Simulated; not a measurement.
System: zinc-blende AlP. Method: r²SCANh (plane waves, PAW).

Run with plane-wave cutoff 520 eV, 8×8×8 k mesh, Fermi–Dirac smearing 0.01 eV, scalar-relativistic PAW data made under PBE.

The cell has the measured lattice: a = b = c = 5.4630 Å, α = β = γ = 90.00°.

Give the computed band gap, smallest direct gap on the k points sampled and width of the whole s-p valence band.


- band gap: 2.39 eV (on the SCF k mesh) (indirect)
- smallest direct gap on the k points sampled: 4.50 eV
- width of the whole s-p valence band: 12.45 eV

Note: cell and atoms aren't relaxed at this level (pressure 0.4 GPa).

It cost around 100 core-seconds (rough) of CPU time.
